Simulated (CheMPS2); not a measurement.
# BNH3 (SMILES [BH]N): a chain of runs, part 2 of 4

CheMPS2 1.8.12. Earlier steps stand in the parts before.

### 3 A single-point energy at DMRG/STO-3G (ground state) (run 3)

Contents of prepare.py:

```python
import numpy as np
from pyscf import ao2mo, gto, lo, mcscf, scf
from pyscf.tools import fcidump

mol = gto.M(atom="""
B      0.705780    -0.341620     0.539950
N     -0.168710     0.403420    -0.210620
H      0.536730    -1.486940     0.723750
H     -1.006670     0.036070    -0.653090
H     -0.067120     1.389060    -0.399980
""", basis="sto-3g", spin=1, verbose=4, max_memory=2000)
print("nao = %d" % (mol.nao))
mf = scf.ROHF(mol)
mf.conv_tol = 1e-10
mf.max_cycle = 200
mf.kernel()
if not mf.converged:
    mf = mf.newton().run(mf.mo_coeff, mf.mo_occ)
print(f"SCF energy = {mf.e_tot:.10f}")
# localise doubly occupied and virtual orbitals apart
mo = mf.mo_coeff.copy()
for a, b in ((2, 7), (8, 13)):
    if b - a > 1:
        mo[:, a:b] = lo.PM(mol, mo[:, a:b]).kernel()
mf.mo_coeff = mo
# write the integrals of the correlated orbitals
cas = mcscf.CASCI(mf, 11, 11)
h1, ecore = cas.get_h1eff()
fcidump.from_integrals("FCIDUMP", h1, cas.get_h2eff(), 11, 11, nuc=ecore, ms=1)
```

Contents of chemps2.input:

```
FCIDUMP = FCIDUMP
GROUP = 0
MULTIPLICITY = 2
NELECTRONS = 11
IRREP = 0
EXCITATION = 0
SWEEP_STATES = 10, 20, 20
SWEEP_ENERGY_CONV = 1e-05, 1e-05, 1e-07
SWEEP_MAX_SWEEPS = 3, 4, 6
SWEEP_NOISE_PREFAC = 0.05, 0.005, 0.0
SWEEP_DVDSON_RTOL = 3e-05, 3e-05, 3e-06
NOCC = 0
NACT = 11
NVIR = 0
MOLCAS_FIEDLER = TRUE
PRINT_CORR = TRUE
TMP_FOLDER = .
```

Launch:

```console
$ python prepare.py && chemps2 --file=chemps2.input
```

The log of the run:

```text
$ python prepare.py

[INPUT] verbose = 4
[INPUT] num. atoms = 5
[INPUT] num. electrons = 15
[INPUT] charge = 0
[INPUT] spin (= nelec alpha-beta = 2S) = 1
[INPUT] symmetry False subgroup None
[INPUT] Mole.unit = angstrom
[INPUT] Symbol           X                Y                Z      unit          X                Y                Z       unit  Magmom
[INPUT]  1 B      0.705780000000  -0.341620000000   0.539950000000 AA    1.333730904196  -0.645568238674   1.020357620959 Bohr   0.0
[INPUT]  2 N     -0.168710000000   0.403420000000  -0.210620000000 AA   -0.318815694475   0.762353313172  -0.398014116356 Bohr   0.0
[INPUT]  3 H      0.536730000000  -1.486940000000   0.723750000000 AA    1.014272702838  -2.809909363661   1.367689282654 Bohr   0.0
[INPUT]  4 H     -1.006670000000   0.036070000000  -0.653090000000 AA   -1.902330597816   0.068162421313  -1.234161234692 Bohr   0.0
[INPUT]  5 H     -0.067120000000   1.389060000000  -0.399980000000 AA   -0.126838417481   2.624942970588  -0.755852655304 Bohr   0.0

nuclear repulsion = 27.9262147839337
number of shells = 9
number of NR pGTOs = 39
number of NR cGTOs = 13
basis = sto-3g
ecp = {}
CPU time:         0.24
nao = 13

******** <class 'pyscf.scf.rohf.ROHF'> ********
method = ROHF
initial guess = minao
damping factor = 0
level_shift factor = 0
DIIS = <class 'pyscf.scf.diis.CDIIS'>
diis_start_cycle = 1
diis_space = 8
diis_damp = 0
SCF conv_tol = 1e-10
SCF conv_tol_grad = None
SCF max_cycles = 200
direct_scf = True
direct_scf_tol = 1e-13
chkfile to save SCF result = tmphc2s9tmk
max_memory 2000 MB (current use 108 MB)
num. doubly occ = 7  num. singly occ = 1
Set gradient conv threshold to 1e-05
init E= -79.9197433112156
  HOMO = 0.0323922968584087  LUMO = 0.231464790708197  gap/eV = 5.41704
cycle= 1 E= -79.7621474697814  delta_E= 0.158  |g|= 0.235  |ddm|=  1.9
  HOMO = 0.0506312231294644  LUMO = 0.382254990510497  gap/eV = 9.02394
cycle= 2 E= -79.7994693297726  delta_E= -0.0373  |g|= 0.057  |ddm|= 0.438
  HOMO = 0.036997742724546  LUMO = 0.366243680849331  gap/eV = 8.95924
cycle= 3 E= -79.801695343193  delta_E= -0.00223  |g|= 0.0194  |ddm|= 0.0916
  HOMO = 0.0282477199661572  LUMO = 0.364245602012196  gap/eV = 9.14297
cycle= 4 E= -79.8018650340155  delta_E= -0.00017  |g|= 0.00218  |ddm|= 0.0284
  HOMO = 0.0297029607888775  LUMO = 0.365599375405205  gap/eV = 9.14021
cycle= 5 E= -79.8018691554476  delta_E= -4.12e-06  |g|= 0.000769  |ddm|= 0.00439
  HOMO = 0.029481745234252  LUMO = 0.365389077318137  gap/eV = 9.14050
cycle= 6 E= -79.8018695759421  delta_E= -4.2e-07  |g|= 0.000196  |ddm|= 0.00135
  HOMO = 0.0294633795820591  LUMO = 0.365397175219535  gap/eV = 9.14122
cycle= 7 E= -79.8018696066023  delta_E= -3.07e-08  |g|= 2.36e-05  |ddm|= 0.000433
  HOMO = 0.0294552281183634  LUMO = 0.365395996684217  gap/eV = 9.14141
cycle= 8 E= -79.8018696069171  delta_E= -3.15e-10  |g|= 3.49e-06  |ddm|= 4.39e-05
  HOMO = 0.0294555688660599  LUMO = 0.365396013223488  gap/eV = 9.14141
cycle= 9 E= -79.8018696069251  delta_E= -7.99e-12  |g|= 4.83e-07  |ddm|= 6.14e-06
  HOMO = 0.0294555190674594  LUMO = 0.365395976074454  gap/eV = 9.14141
Extra cycle  E= -79.8018696069252  delta_E= -1.28e-13  |g|= 1.58e-07  |ddm|= 7.59e-07
converged SCF energy = -79.8018696069252
SCF energy = -79.8018696069

******** <class 'pyscf.lo.pipek.PipekMezey'> ********
conv_tol = 1e-06
conv_tol_grad = None
max_cycle = 100
max_stepsize = 0.05
max_iters = 20
kf_interval = 5
kf_trust_region = 5
ah_start_tol = 1000000000.0
ah_start_cycle = 1
ah_level_shift = 0
ah_conv_tol = 1e-12
ah_lindep = 1e-14
ah_max_cycle = 40
ah_trust_region = 3
init_guess = atomic
algorithm = ciah
pop_method = meta_lowdin
exponent = 2
Set conv_tol_grad to 0.000316228
Init f(x)= 2.4675970955485  |g|= 0.275208
macro= 1  f(x)= 2.6594308602129  delta_f= 0.191834  |g|= 0.425199  2 KF 10 Hx
macro= 2  f(x)= 2.775046550326  delta_f= 0.115616  |g|= 0.164064  2 KF 10 Hx
macro= 3  f(x)= 2.7837187118072  delta_f= 0.00867216  |g|= 0.150327  2 KF 3 Hx
macro= 4  f(x)= 2.784008016407  delta_f= 0.000289305  |g|= 0.0269304  1 KF 3 Hx
macro= 5  f(x)= 2.7840080164075  delta_f= 5.38236e-13  |g|= 3.93661e-05  1 KF 1 Hx
macro X = 5  f(x)= 2.7840080164075  |g|= 3.93661e-05  10 intor 8 KF 27 Hx

******** <class 'pyscf.lo.pipek.PipekMezey'> ********
conv_tol = 1e-06
conv_tol_grad = None
max_cycle = 100
max_stepsize = 0.05
max_iters = 20
kf_interval = 5
kf_trust_region = 5
ah_start_tol = 1000000000.0
ah_start_cycle = 1
ah_level_shift = 0
ah_conv_tol = 1e-12
ah_lindep = 1e-14
ah_max_cycle = 40
ah_trust_region = 3
init_guess = atomic
algorithm = ciah
pop_method = meta_lowdin
exponent = 2
Set conv_tol_grad to 0.000316228
Init f(x)= 2.6393625043467  |g|= 0.346582
macro= 1  f(x)= 2.7630428173309  delta_f= 0.12368  |g|= 0.221714  2 KF 10 Hx
macro= 2  f(x)= 2.7889524628993  delta_f= 0.0259096  |g|= 0.0842756  2 KF 10 Hx
macro= 3  f(x)= 2.7899065861976  delta_f= 0.000954123  |g|= 0.0675547  1 KF 3 Hx
macro= 4  f(x)= 2.7899065907392  delta_f= 4.54163e-09  |g|= 0.000132733  1 KF 2 Hx
macro X = 4  f(x)= 2.7899065907392  |g|= 0.000132733  8 intor 6 KF 25 Hx

$ chemps2 --file=chemps2.input

Running chemps2 version 1.8.12 () with the following options:

[... 53 lines left out ...]
***     Minimum energy           = -79.8678332346529
***     Maximum discarded weight = 0
[... 22 lines left out ...]
***     Minimum energy           = -79.8909642781172
***     Maximum discarded weight = 0.00068188811680525
[... 6 lines left out ...]
***     Minimum energy           = -79.8919475146772
***     Maximum discarded weight = 0.000814928240151275
[... 5 lines left out ...]
***     Minimum energy           = -79.8937336179372
***     Maximum discarded weight = 0.000843186671057763
[... 6 lines left out ...]
***     Minimum energy           = -79.8942548473944
***     Maximum discarded weight = 0.000837448992996885
[... 5 lines left out ...]
***     Minimum energy           = -79.8942594609562
***     Maximum discarded weight = 0.000838837227511936
[... 7 lines left out ...]
***     Maximum discarded weight during the last sweep     = 0.000838837227511936
[... 5 lines left out ...]
***     Minimum energy           = -79.8980224931576
***     Maximum discarded weight = 5.48510125052029e-05
[... 5 lines left out ...]
***     Minimum energy           = -79.8999846426429
***     Maximum discarded weight = 0.000186255577848939
[... 6 lines left out ...]
***     Minimum energy           = -79.9005101151019
***     Maximum discarded weight = 0.000247295504702987
[... 5 lines left out ...]
***     Minimum energy           = -79.9005180206607
***     Maximum discarded weight = 0.000252766008033323
[... 6 lines left out ...]
***     Minimum energy           = -79.9007128102937
***     Maximum discarded weight = 0.000244019179452293
[... 5 lines left out ...]
***     Minimum energy           = -79.9007891968328
***     Maximum discarded weight = 0.000244335531406084
[... 6 lines left out ...]
***     Minimum energy           = -79.9008161545937
***     Maximum discarded weight = 0.000248065503562909
[... 5 lines left out ...]
***     Minimum energy           = -79.9008158290852
***     Maximum discarded weight = 0.00024749213162188
[... 7 lines left out ...]
***     Maximum discarded weight during the last sweep     = 0.00024749213162188
[... 5 lines left out ...]
***     Minimum energy           = -79.9008294269396
***     Maximum discarded weight = 0.000251247088556664
[... 5 lines left out ...]
***     Minimum energy           = -79.9008295282353
***     Maximum discarded weight = 0.000251298064801235
[... 6 lines left out ...]
***     Minimum energy           = -79.9007987889989
***     Maximum discarded weight = 0.00025261948714635
[... 5 lines left out ...]
***     Minimum energy           = -79.9008006231804
***     Maximum discarded weight = 0.000253550469571308
[... 6 lines left out ...]
***     Minimum energy           = -79.9009553678725
***     Maximum discarded weight = 0.000245384486621624
[... 5 lines left out ...]
***     Minimum energy           = -79.9009535680311
***     Maximum discarded weight = 0.000244336599514003
[... 6 lines left out ...]
***     Minimum energy           = -79.9009651246715
***     Maximum discarded weight = 0.000242898497158084
[... 5 lines left out ...]
***     Minimum energy           = -79.9009654347982
***     Maximum discarded weight = 0.000243013109237746
[... 6 lines left out ...]
***     Minimum energy           = -79.9009655833671
***     Maximum discarded weight = 0.000243006497620732
[... 5 lines left out ...]
***     Minimum energy           = -79.9009656315972
***     Maximum discarded weight = 0.000243028965881675
[... 6 lines left out ...]
***     Minimum energy encountered during the last sweep   = -79.9009656315972
***     Maximum discarded weight during the last sweep     = 0.000243028965881675
******************************************************************
********************************************
***  2-RDM and Correlations calculation  ***
********************************************
   N(N-1)                     = 110
   Double trace of DMRG 2-RDM = 110
   Econst + 0.5 * trace(2DM-A * Ham) = -79.9003075018119
   NOON of irrep A = [ 1.98531966860798 , 1.98234258217716 , 1.9797479433978 , 1.9770371490192 , 1.96234318565686 , 0.998674209299041 , 0.0397153151514716 , 0.0213319730749046 , 0.0206488707800648 , 0.0175026731657795 , 0.0153364296697411 ].
   Single-orbital entropies (Hamiltonian index order is used!) = [ 0.0829524100434958 , 0.0781882348228991 , 0.0819344087483775 , 0.0757652384618006 , 0.187212007948805 , 0.727325657559363 , 0.191945307180236 , 0.0806592894112834 , 0.08420338368952 , 0.0627289297693421 , 0.0868478760728416 ].
   Idistance(0) = 0.896293100981454
   Idistance(1) = 1.82946731737348
   Idistance(2) = 5.22321892823921
***************************************************
***  Timing information 2-RDM and Correlations  ***
***************************************************
***     Elapsed wall time        = 0.044125 seconds
***************************************************
--------------------------------------------------------
Spin correlation function = 4 * ( < S_i^z S_j^z > - < S_i^z > * < S_j^z > )
Hamiltonian index order is used!

   Columns 1 to 8

    0.010259   -0.000650   -0.000516   -0.000000   -0.003193   -0.000028    0.001956    0.000265
   -0.000650    0.005025   -0.001216    0.000002   -0.001506    0.000041    0.000523   -0.002484
   -0.000516   -0.001216    0.005671    0.000002   -0.001646   -0.000124    0.000577    0.000384
[... 7 lines of this table left out ...]
   -0.006632    0.000242    0.000231   -0.000398    0.001513   -0.001045   -0.002657   -0.000771

   Columns 9 to 11

    0.000230   -0.000004   -0.006632
    0.000378   -0.000004    0.000242
   -0.002554   -0.000003    0.000231
[... 7 lines of this table left out ...]
   -0.000694   -0.000317    0.011240

--------------------------------------------------------
Spin-flip correlation function = < S_i^+ S_j^- > + < S_i^- S_j^+ >
Hamiltonian index order is used!

   Columns 1 to 8

    0.010259   -0.000650   -0.000516   -0.000000   -0.003193   -0.000028    0.001956    0.000265
   -0.000650    0.005025   -0.001216    0.000002   -0.001506    0.000041    0.000523   -0.002484
   -0.000516   -0.001216    0.005671    0.000002   -0.001646   -0.000124    0.000577    0.000384
[... 7 lines of this table left out ...]
   -0.006632    0.000242    0.000231   -0.000398    0.001513   -0.001045   -0.002657   -0.000771

   Columns 9 to 11

    0.000230   -0.000004   -0.006632
    0.000378   -0.000004    0.000242
   -0.002554   -0.000003    0.000231
[... 7 lines of this table left out ...]
   -0.000694   -0.000317    0.011240

--------------------------------------------------------
Density correlation function = < n_i n_j > - < n_i > * < n_j >
Hamiltonian index order is used!

   Columns 1 to 8

    0.020824    0.001031    0.001043    0.000131    0.006565   -0.000469   -0.007468   -0.001783
    0.001031    0.033794    0.001701    0.000087    0.001799   -0.000039   -0.001821   -0.033172
    0.001043    0.001701    0.034356    0.000101    0.002040    0.000050   -0.002232   -0.002124
[... 7 lines of this table left out ...]
   -0.017698   -0.001138   -0.001327   -0.001231   -0.008523   -0.000921    0.007080    0.001157

   Columns 9 to 11

   -0.001931   -0.000246   -0.017698
   -0.002132   -0.000113   -0.001138
   -0.033460   -0.000147   -0.001327
[... 7 lines of this table left out ...]
    0.001247    0.000389    0.020965

--------------------------------------------------------
Singlet diradical correlation function = < d_i,up d_j,down > + < d_i,down d_j,up > - < d_i,up > * < d_j,down > - < d_i,down > * < d_j,up >
Hamiltonian index order is used!

   Columns 1 to 8

   -0.000053    0.000853    0.000784    0.000073    0.004823   -0.000506    0.002248    0.000417
    0.000853   -0.000013    0.001437    0.000039    0.001658   -0.000179    0.000643    0.003327
    0.000784    0.001437   -0.000016    0.000046    0.001835   -0.000190    0.000724    0.000505
[... 7 lines of this table left out ...]
    0.007789    0.000446    0.000467    0.000548    0.002700   -0.000159    0.004785    0.000974

   Columns 9 to 11

    0.000433    0.000096    0.007789
    0.000536    0.000054    0.000446
    0.003560    0.000068    0.000467
[... 7 lines of this table left out ...]
    0.000968    0.000359   -0.000063

--------------------------------------------------------
Two-orbital mutual information = 0.5 * ( s1(i) + s1(j) - s2(i,j) ) * ( 1 - delta(i,j) )
Hamiltonian index order is used!

   Columns 1 to 8

    0           0.001584    0.001452    0.000124    0.010986    0.001807    0.011144    0.002008
    0.001584    0           0.003998    0.000045    0.002809    0.000545    0.002120    0.054366
    0.001452    0.003998    0           0.000052    0.003170    0.001113    0.002489    0.002878
[... 7 lines of this table left out ...]
    0.038431    0.001431    0.001426    0.001312    0.012174    0.002248    0.011339    0.001781

   Columns 9 to 11

    0.002024    0.000185    0.038431
    0.003017    0.000080    0.001431
    0.054470    0.000123    0.001426
[... 7 lines of this table left out ...]
    0.001815    0.000583    0

--------------------------------------------------------
```

Run time: 6.5 s. Hardware: 1 thread of AMD EPYC 9R45 (Zen 5), shared host; peak memory 0.12 GiB.

Run 4 isn't shown in full; the table further down has it.

(Part 2 of 4 ends here.)
